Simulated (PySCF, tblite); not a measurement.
# C₄H₁₁N: protonation

Wanted: protonation for C₄H₁₁N (`CCCCN`).

Programs: tblite 0.8.0 and PySCF 2.14.0, with routines of our own; each step states its level. All values are computed. Atoms count from 0.

## Step 1: The starting structure

16 atoms, charge 0, multiplicity 1; geometry from: start built from the parent or by distance geometry.

## Step 2: Relaxing the molecule with GFN2-xTB

Job settings and geometry (Å):

```
{"job": {"kind": "relax", "xc": "GFN2-xTB", "basis": "xTB"}, "charge": 0, "multiplicity": 1}
C      2.280300     0.087300    -0.139300
C      0.760900     0.030900    -0.441600
C     -0.004200    -0.328200     0.848000
C     -1.525100    -0.453900     0.569100
N     -2.129700     0.778800     0.159300
H      2.627600    -0.866700     0.230700
H      2.485100     0.869300     0.601000
H      2.824300     0.348100    -1.043600
H      0.452300     0.978400    -0.826700
H      0.579600    -0.738700    -1.183600
H      0.345200    -1.269300     1.252200
H      0.142400     0.440600     1.609500
H     -2.025200    -0.792700     1.529400
H     -1.692000    -1.243000    -0.175200
H     -3.141400     0.675500     0.057500
H     -1.995300     1.501600     0.880000
```

Command:

```bash
$ OMP_NUM_THREADS=1 python redox_run.py task.json out
```

The driver reads the jobs from task.json and runs them one after another.

Log:

```text
step      E/eV     max force
  0    -464.70710    1.602
  1    -464.77962    0.355
  2    -464.78725    0.310
  3    -464.79752    0.248
  4    -464.80133    0.154
  5    -464.80474    0.115
  6    -464.80680    0.109
  7    -464.80846    0.089
  8    -464.80919    0.062
  9    -464.80964    0.057
 10    -464.81011    0.053
 11    -464.81069    0.074
 12    -464.81122    0.072
 13    -464.81163    0.056
 14    -464.81202    0.052
 15    -464.81249    0.073
 16    -464.81301    0.082
 17    -464.81350    0.059
 18    -464.81389    0.052
 19    -464.81417    0.047
 20    -464.81437    0.036
 21    -464.81452    0.032
 22    -464.81462    0.024
 23    -464.81472    0.029
 24    -464.81487    0.034
 25    -464.81504    0.041
 26    -464.81523    0.036
 27    -464.81540    0.040
 28    -464.81555    0.040
 29    -464.81571    0.041
 30    -464.81588    0.040
 31    -464.81603    0.027
 32    -464.81614    0.024
 33    -464.81622    0.026
 34    -464.81628    0.022
 35    -464.81633    0.014
 36    -464.81638    0.016
 37    -464.81643    0.019
 38    -464.81648    0.022
 39    -464.81654    0.018
 40    -464.81660    0.015
 41    -464.81665    0.015
 42    -464.81670    0.017
 43    -464.81675    0.020
 44    -464.81681    0.017
 45    -464.81688    0.021
 46    -464.81694    0.021
 47    -464.81700    0.021
 48    -464.81705    0.018
 49    -464.81710    0.019
 50    -464.81715    0.017
 51    -464.81719    0.017
 52    -464.81722    0.017
 53    -464.81726    0.017
 54    -464.81730    0.018
 55    -464.81734    0.017
 56    -464.81737    0.012
 57    -464.81739    0.009
```

Along the way: (not every step is listed)

| step | energy from step 0 (eV) | largest force (eV/Å) |
| --- | --- | --- |
| 0 | 0.0000 | 1.6021 |
| 1 | -0.0725 | 0.3547 |
| 2 | -0.0801 | 0.3097 |
| 3 | -0.0904 | 0.2478 |
| 4 | -0.0942 | 0.1545 |
| 5 | -0.0976 | 0.1151 |
| 6 | -0.0997 | 0.1092 |
| 7 | -0.1014 | 0.0888 |
| 8 | -0.1021 | 0.0623 |
| 12 | -0.1041 | 0.0717 |
| 16 | -0.1059 | 0.0821 |
| 20 | -0.1073 | 0.0356 |
| 24 | -0.1078 | 0.0337 |
| 28 | -0.1084 | 0.0399 |
| 32 | -0.1090 | 0.0242 |
| 36 | -0.1093 | 0.0160 |
| 40 | -0.1095 | 0.0147 |
| 44 | -0.1097 | 0.0167 |
| 48 | -0.1099 | 0.0185 |
| 52 | -0.1101 | 0.0165 |
| 53 | -0.1102 | 0.0170 |
| 54 | -0.1102 | 0.0179 |
| 55 | -0.1102 | 0.0169 |
| 56 | -0.1103 | 0.0119 |
| 57 | -0.1103 | 0.0094 |

Distances of close pairs at the start and the end, largest changes first:

```
  bond  before (Å)  after (Å)  change (Å)
C3–H12       1.134      1.105      -0.030
 C0–C1       1.550      1.523      -0.027
 C2–C3       1.551      1.528      -0.024
 C1–H8       1.068      1.090      +0.022
 C3–N4       1.433      1.455      +0.022
 C1–C2       1.542      1.526      -0.016
N4–H15       1.030      1.015      -0.014
C2–H10       1.082      1.092      +0.010
```

The next job starts from the end point, and lists it.

## Step 3: Infrared spectrum with GFN2-xTB

Job settings and geometry (Å):

```
{"job": {"kind": "ir", "xc": "GFN2-xTB", "basis": "xTB"}, "charge": 0, "multiplicity": 1}
C      2.240452     0.130958    -0.147956
C      0.746517    -0.012963    -0.407982
C     -0.019203    -0.370645     0.862670
C     -1.523306    -0.466274     0.613552
N     -2.041577     0.813207     0.154654
H      2.653878    -0.800545     0.234358
H      2.427455     0.912194     0.585719
H      2.765920     0.389506    -1.064341
H      0.343998     0.919131    -0.805481
H      0.579862    -0.791251    -1.155244
H      0.336490    -1.327101     1.252132
H      0.166727     0.391124     1.623966
H     -2.017840    -0.826927     1.533510
H     -1.715388    -1.198507    -0.175919
H     -3.030559     0.740482    -0.055719
H     -1.928625     1.515500     0.878787
```

Log:

```text
mode    cm-1     km/mol
  1      82.2      0.07
  2     127.7      3.16
  3     223.2     28.26
  4     232.6      0.30
  5     292.4     22.66
  6     338.2      0.35
  7     492.5      4.60
  8     779.6      6.46
  9     853.3     35.56
 10     891.2      0.22
 11     922.9     68.57
 12     985.3     26.21
 13    1001.0     17.54
 14    1030.0      3.30
 15    1094.3      0.62
 16    1140.4     19.60
 17    1144.4     14.50
 18    1204.4      3.45
 19    1244.2      4.62
 20    1264.9      9.87
 21    1282.5      1.27
 22    1306.9      4.60
 23    1366.1     17.27
 24    1370.8      1.09
 25    1415.4      0.62
 26    1486.1      1.38
 27    1490.7      0.96
 28    1497.6      0.20
 29    1505.8      2.39
 30    1508.8      1.57
 31    1566.5     29.80
 32    2801.6    130.58
 33    2955.2      2.56
 34    2965.0     51.67
 35    2976.3     36.16
 36    2981.8     83.45
 37    3005.4     15.03
 38    3025.8     73.82
 39    3031.4     63.14
 40    3037.2     35.30
 41    3385.4     11.82
 42    3421.1     13.02
ZPE 387.161  H(298)-E 407.768  G(298)-E 308.495 kJ/mol  S 332.96 J/(mol K)
```

Which atoms move in the most intense modes:

| cm⁻¹ | km/mol | atoms |
| --- | --- | --- |
| 853 | 35.6 | H12 15 %, H13 12 % |
| 923 | 68.6 | H15 24 % |
| 2802 | 130.6 | H12 93 % |
| 2965 | 51.7 | H13 38 %, H11 28 %, H10 14 %, H9 11 % |
| 2976 | 36.2 | H10 67 %, H11 27 % |
| 2982 | 83.5 | H9 74 % |
| 3026 | 73.8 | H5 70 %, H6 12 % |
| 3031 | 63.1 | H6 62 %, H7 20 % |

## Step 4: Relaxing the molecule at PBE0-D3(BJ)/def2-SVP

The job, as its differences from that of step 3:

```diff
@@ -1,2 +1,2 @@
-{"job": {"kind": "ir", "xc": "GFN2-xTB", "basis": "xTB"}, "charge": 0, "multiplicity": 1}
+{"job": {"xc": "PBE0", "basis": "def2-SVP", "d3": "d3bj", "grid": 1, "kind": "geom"}, "charge": 0, "multiplicity": 1}
 C      2.240452     0.130958    -0.147956
```

Log:

```text
step   0  E = -213.39095480  max force = 0.017614
step   1  E = -213.39248828  max force = 0.002561
step   2  E = -213.39251492  max force = 0.000243
step   3  E = -213.39251110  max force = 0.000103
step   4  E = -213.39251339  max force = 0.000070
optimisation converged
```

It took 20 s on 1 thread of Arm Neoverse V2, shared host; peak memory 0.53 GiB.

The steps of the relaxation:

```csv
step,energy from step 0 (eV),largest force component (eV/Å)
0,0.0000,0.9057
1,-0.0417,0.1317
2,-0.0425,0.0125
3,-0.0423,0.0053
4,-0.0424,0.0036
```

Close pairs (by a distance rule), those that changed most:

| bond | before (Å) | after (Å) | change (Å) |
| --- | --- | --- | --- |
| C0–H6 | 1.088 | 1.102 | +0.014 |
| C2–H11 | 1.093 | 1.107 | +0.014 |
| C0–H5 | 1.088 | 1.103 | +0.014 |
| C0–H7 | 1.088 | 1.101 | +0.013 |
| C1–H9 | 1.092 | 1.105 | +0.013 |
| C2–H10 | 1.092 | 1.104 | +0.012 |
| C1–H8 | 1.090 | 1.102 | +0.011 |
| C3–H13 | 1.094 | 1.104 | +0.011 |

The next job starts from the end point, and lists it.

```
                         at the end point                 value
  point group (found at 0.08 Å tolerance)                    C1
rotational constants (GHz, main isotopes)  11.973, 2.359, 2.183
                        dipole moment (D)                  1.36
```

## Step 5: Harmonic vibrations (C4H11N): PBE0-D3(BJ)/def2-SVP

Job settings and geometry (Å):

```
{"job": {"xc": "PBE0", "basis": "def2-SVP", "d3": "d3bj", "grid": 2, "kind": "hessian"}, "charge": 0, "multiplicity": 1}
C      2.251853     0.137020    -0.166902
C      0.760436    -0.017855    -0.414324
C     -0.025520    -0.376396     0.839143
C     -1.530922    -0.450175     0.623475
N     -2.064365     0.828016     0.190765
H      2.694367    -0.791179     0.230796
H      2.454607     0.934865     0.566247
H      2.793181     0.392432    -1.090737
H      0.338871     0.909437    -0.833780
H      0.587838    -0.796879    -1.178461
H      0.325139    -1.342908     1.242017
H      0.186238     0.368684     1.630013
H     -2.002328    -0.849486     1.547502
H     -1.740047    -1.191481    -0.167820
H     -3.053363     0.750721    -0.033519
H     -1.992658     1.511314     0.943106
```

Log:

```text
coarse grid: 12232 points
cycle   1  E = -213.3171666808  dE =  2.095e-01  |g| = 4.219e-01  |ddm| = 3.695e+00
cycle   2  E = -213.3039302532  dE =  1.324e-02  |g| = 4.963e-01  |ddm| = 9.790e-01
cycle   3  E = -213.3645082666  dE = -6.058e-02  |g| = 3.176e-02  |ddm| = 5.243e-01
cycle   4  E = -213.3646759630  dE = -1.677e-04  |g| = 1.575e-02  |ddm| = 4.315e-02
cycle   5  E = -213.3647302938  dE = -5.433e-05  |g| = 3.940e-03  |ddm| = 1.790e-02
cycle   6  E = -213.3647338468  dE = -3.553e-06  |g| = 6.466e-04  |ddm| = 4.047e-03
final grid: 114920 points
cycle   7  E = -213.3925126502  dE = -2.610e-05  |g| = 8.257e-03  |ddm| = 2.311e-02
cycle   8  E = -213.3925058984  dE =  6.752e-06  |g| = 9.839e-03  |ddm| = 1.848e-02
cycle   9  E = -213.3925306214  dE = -2.472e-05  |g| = 4.224e-04  |ddm| = 9.919e-03
cycle  10  E = -213.3925306572  dE = -3.581e-08  |g| = 1.569e-04  |ddm| = 5.239e-04
cycle  11  E = -213.3925306625  dE = -5.338e-09  |g| = 2.831e-05  |ddm| = 1.607e-04
cycle  12  E = -213.3925306627  dE = -1.680e-10  |g| = 9.785e-06  |ddm| = 4.218e-05
cycle  13  E = -213.3925306627  dE = -2.308e-11  |g| = 1.462e-06  |ddm| = 9.561e-06
converged SCF energy = -213.3925306627

mode    cm-1
  1      91.2
  2     153.3
  3     219.6
  4     254.4
  5     286.4
  6     350.2
  7     514.1
  8     749.0
  9     806.2
 10     862.2
 11     869.3
 12     967.8
 13     976.6
 14    1046.9
 15    1080.2
 16    1146.6
 17    1149.7
 18    1214.4
 19    1269.5
 20    1298.3
 21    1317.1
 22    1336.4
 23    1393.6
 24    1409.2
 25    1425.0
 26    1457.5
 27    1468.6
 28    1469.3
 29    1483.4
 30    1488.9
 31    1634.5
 32    2964.4
 33    3028.0
 34    3045.0
 35    3051.6
 36    3070.7
 37    3086.3
 38    3114.8
 39    3136.5
 40    3144.3
 41    3537.6
 42    3625.1
ZPE 394.731  H(298)-E 415.147  G(298)-E 316.392 kJ/mol  S 331.22 J/(mol K)
```

Wall time 4.4 min (1 thread of Arm Neoverse V2, shared host); peak memory 1.8 GiB.

Zero-point energy 394.73 kJ/mol (xTB gave 387.16).

## Step 6: Single point (C4H11N): wB97X-D3(BJ)/def2-TZVP

Geometry: PBE0-D3(BJ)/def2-SVP.

The job, as its differences from that of step 5:

```diff
@@ -1,2 +1,2 @@
-{"job": {"xc": "PBE0", "basis": "def2-SVP", "d3": "d3bj", "grid": 2, "kind": "hessian"}, "charge": 0, "multiplicity": 1}
+{"job": {"kind": "sp", "xc": "wB97X", "basis": "def2-TZVP", "d3": "d3bj", "grid": 2}, "charge": 0, "multiplicity": 1}
 C      2.251853     0.137020    -0.166902
```

Log:

```text
coarse grid: 12232 points
cycle   1  E = -213.9862045527  dE =  4.565e-01  |g| = 3.238e-01  |ddm| = 2.553e+00
cycle   2  E = -214.0029087940  dE = -1.670e-02  |g| = 2.332e-01  |ddm| = 4.365e-01
cycle   3  E = -214.0133372550  dE = -1.043e-02  |g| = 4.049e-02  |ddm| = 1.668e-01
cycle   4  E = -214.0137156990  dE = -3.784e-04  |g| = 1.011e-02  |ddm| = 4.440e-02
cycle   5  E = -214.0137404971  dE = -2.480e-05  |g| = 3.199e-03  |ddm| = 1.335e-02
cycle   6  E = -214.0137433065  dE = -2.809e-06  |g| = 6.717e-04  |ddm| = 4.362e-03
final grid: 114920 points
cycle   7  E = -213.9963271026  dE = -5.431e-05  |g| = 3.229e-03  |ddm| = 3.490e-02
cycle   8  E = -213.9963287695  dE = -1.667e-06  |g| = 2.167e-03  |ddm| = 5.274e-03
cycle   9  E = -213.9963298302  dE = -1.061e-06  |g| = 2.879e-04  |ddm| = 1.554e-03
cycle  10  E = -213.9963298603  dE = -3.012e-08  |g| = 1.221e-04  |ddm| = 6.428e-04
cycle  11  E = -213.9963298642  dE = -3.869e-09  |g| = 3.412e-05  |ddm| = 1.443e-04
converged SCF energy = -213.9963298642
```

It took 9.2 s on 1 thread of Arm Neoverse V2, shared host; peak memory 0.75 GiB.

## Step 7: Relaxing the molecule with GFN2-xTB

This step treats C4H12N+, `CCCC[NH3+]`.

Job settings and geometry (Å):

```
{"job": {"kind": "relax", "xc": "GFN2-xTB", "basis": "xTB"}, "charge": 1, "multiplicity": 1}
C      2.268100     0.130900    -0.172200
C      0.749700    -0.009200    -0.437300
C     -0.008100    -0.384000     0.842300
C     -1.533400    -0.435600     0.602900
N     -2.067600     0.824200     0.202100
H      2.683400    -0.792900     0.222000
H      2.455000     0.940700     0.555200
H      2.804600     0.401400    -1.085700
H      0.347900     0.902600    -0.835000
H      0.578500    -0.799600    -1.173200
H      0.318200    -1.346900     1.235100
H      0.177800     0.362000     1.629900
H     -2.013500    -0.847100     1.564100
H     -1.732600    -1.193400    -0.176700
H     -3.060800     0.767600    -0.033000
H     -1.999000     1.513200     0.964100
H     -1.748400     1.178500    -0.735700
```

Log:

```text
step      E/eV     max force
  0    -466.88456    3.198
  1    -467.07375    1.012
  2    -467.11728    0.708
  3    -467.16774    0.664
  4    -467.18429    0.452
  5    -467.19359    0.218
  6    -467.19621    0.127
  7    -467.19850    0.166
  8    -467.20045    0.141
  9    -467.20201    0.072
 10    -467.20301    0.067
 11    -467.20380    0.065
 12    -467.20449    0.063
 13    -467.20509    0.051
 14    -467.20565    0.064
 15    -467.20622    0.076
 16    -467.20688    0.076
 17    -467.20751    0.054
 18    -467.20795    0.038
 19    -467.20819    0.029
 20    -467.20834    0.029
 21    -467.20847    0.031
 22    -467.20858    0.023
 23    -467.20865    0.019
 24    -467.20870    0.022
 25    -467.20875    0.019
 26    -467.20880    0.018
 27    -467.20884    0.018
 28    -467.20887    0.016
 29    -467.20890    0.014
 30    -467.20894    0.017
 31    -467.20899    0.019
 32    -467.20904    0.022
 33    -467.20911    0.023
 34    -467.20920    0.028
 35    -467.20933    0.038
 36    -467.20952    0.039
 37    -467.20971    0.031
 38    -467.20986    0.025
 39    -467.20996    0.024
 40    -467.21003    0.023
 41    -467.21011    0.019
 42    -467.21016    0.017
 43    -467.21020    0.010
 44    -467.21022    0.011
 45    -467.21024    0.010
 46    -467.21025    0.010
```

Step by step: (not every step is listed)

```
step  energy from step 0 (eV)  largest force (eV/Å)
   0                   0.0000                3.1980
   1                  -0.1892                1.0124
   2                  -0.2327                0.7085
   3                  -0.2832                0.6636
   4                  -0.2997                0.4521
   5                  -0.3090                0.2176
   6                  -0.3116                0.1273
   7                  -0.3139                0.1660
   8                  -0.3159                0.1411
  11                  -0.3192                0.0653
  14                  -0.3211                0.0637
  17                  -0.3229                0.0543
  20                  -0.3238                0.0291
  23                  -0.3241                0.0193
  26                  -0.3242                0.0177
  29                  -0.3243                0.0145
  32                  -0.3245                0.0217
  35                  -0.3248                0.0377
  38                  -0.3253                0.0245
  41                  -0.3255                0.0189
  42                  -0.3256                0.0168
  43                  -0.3256                0.0103
  44                  -0.3257                0.0110
  45                  -0.3257                0.0104
  46                  -0.3257                0.0100
```

Close pairs (by a distance rule), those that changed most:

| bond | before (Å) | after (Å) | change (Å) |
| --- | --- | --- | --- |
| C3–N4 | 1.426 | 1.498 | +0.072 |
| C3–H12 | 1.151 | 1.090 | -0.060 |
| C2–C3 | 1.545 | 1.521 | -0.023 |
| C0–C1 | 1.548 | 1.525 | -0.023 |
| C1–H8 | 1.073 | 1.095 | +0.022 |
| N4–H16 | 1.052 | 1.031 | -0.021 |
| C0–H6 | 1.104 | 1.087 | -0.017 |
| C3–H13 | 1.105 | 1.091 | -0.014 |

The end geometry stands in the next job.

## Step 8: Harmonic vibrations with GFN2-xTB

Job settings and geometry (Å):

```
{"job": {"kind": "ir", "xc": "GFN2-xTB", "basis": "xTB"}, "charge": 1, "multiplicity": 1}
C      2.243466     0.105238    -0.167385
C      0.747078     0.014888    -0.445197
C     -0.021230    -0.321019     0.835275
C     -1.515754    -0.495693     0.609881
N     -2.127705     0.810685     0.206807
H      2.616532    -0.837258     0.223245
H      2.452899     0.886125     0.559311
H      2.785315     0.334248    -1.079991
H      0.418158     0.972568    -0.862758
H      0.567201    -0.761262    -1.191380
H      0.367915    -1.257075     1.236296
H      0.156212     0.448655     1.589319
H     -2.008958    -0.843581     1.518103
H     -1.695488    -1.216493    -0.189143
H     -3.123623     0.712592    -0.023391
H     -2.024498     1.496148     0.966648
H     -1.617830     1.163790    -0.616675
```

Log:

```text
mode    cm-1     km/mol
  1      71.1      4.22
  2     138.5     16.77
  3     175.6      6.74
  4     237.8      0.57
  5     277.7      0.45
  6     328.0     17.19
  7     472.3      6.57
  8     771.9     21.99
  9     818.2     32.38
 10     877.7      6.52
 11     891.0     25.37
 12     932.6     36.53
 13     964.6     10.91
 14    1001.7      1.17
 15    1060.5     19.58
 16    1093.8      3.49
 17    1143.2      9.15
 18    1166.8      8.33
 19    1227.1     13.31
 20    1241.6     13.08
 21    1273.7      3.60
 22    1295.4      9.06
 23    1312.6     11.23
 24    1354.6    172.26
 25    1358.6     49.09
 26    1417.7     77.21
 27    1425.1      5.49
 28    1433.4     86.80
 29    1449.6     13.50
 30    1471.9      7.18
 31    1486.0      4.23
 32    1494.1      6.93
 33    1495.0      8.76
 34    2928.7     64.61
 35    2985.9      0.42
 36    2995.2     34.89
 37    3021.6      0.64
 38    3022.8      5.73
 39    3028.1      5.09
 40    3048.3     31.64
 41    3058.2     19.96
 42    3066.2     12.09
 43    3191.2    118.19
 44    3241.8     59.80
 45    3262.7     65.30
ZPE 418.754  H(298)-E 439.865  G(298)-E 339.470 kJ/mol  S 336.73 J/(mol K)
```

Which atoms move in the most intense modes:

```csv
cm⁻¹,km/mol,atoms
1355,172.3,"H16 25 %, H14 24 %, H15 17 %, N4 11 %"
1359,49.1,"H8 15 %, C2 14 %, H11 14 %, C1 14 %"
1418,77.2,"H14 48 %, H16 25 %, H15 19 %"
1433,86.8,"H15 48 %, H16 31 %, H14 11 %"
2929,64.6,H8 91 %
3191,118.2,H16 92 %
3242,59.8,H15 92 %
3263,65.3,H14 93 %
```

## Step 9: Relaxing the molecule at PBE0-D3(BJ)/def2-SVP

This step treats C₄H₁₂N+, `CCCC[NH3+]`.

The job, as its differences from that of step 8:

```diff
@@ -1,2 +1,2 @@
-{"job": {"kind": "ir", "xc": "GFN2-xTB", "basis": "xTB"}, "charge": 1, "multiplicity": 1}
+{"job": {"xc": "PBE0", "basis": "def2-SVP", "d3": "d3bj", "grid": 1, "kind": "geom"}, "charge": 1, "multiplicity": 1}
 C      2.243466     0.105238    -0.167385
```

Log:

```text
step   0  E = -213.76025849  max force = 0.016770
step   1  E = -213.76194195  max force = 0.002753
step   2  E = -213.76183434  max force = 0.004494
step   3  E = -213.76227248  max force = 0.001418
step   4  E = -213.76228729  max force = 0.000305
optimisation converged
```

Run time: 23 s. Hardware: 1 thread of Arm Neoverse V2, shared host; peak memory 0.57 GiB.

Along the way: (the energy doesn't fall at every step)

```
step  energy from step 0 (eV)  largest force component (eV/Å)
   0                   0.0000                          0.8623
   1                  -0.0458                          0.1416
   2                  -0.0429                          0.2311
   3                  -0.0548                          0.0729
   4                  -0.0552                          0.0157
```

Distances of close pairs at the start and the end, largest changes first:

```csv
bond,before (Å),after (Å),change (Å)
C0–H5,1.086,1.100,+0.014
C0–H6,1.087,1.101,+0.014
C2–H11,1.092,1.105,+0.013
C1–H8,1.095,1.108,+0.013
C0–H7,1.086,1.099,+0.013
C1–H9,1.092,1.104,+0.013
C2–H10,1.090,1.102,+0.012
C3–H13,1.091,1.100,+0.009
```

The next job starts from the end point, and lists it.

```csv
at the end point,value
point group (found at 0.08 Å tolerance),C1
"rotational constants (GHz, main isotopes)","11.457, 2.292, 2.102"
```

(Part 1 of 2 ends here.)
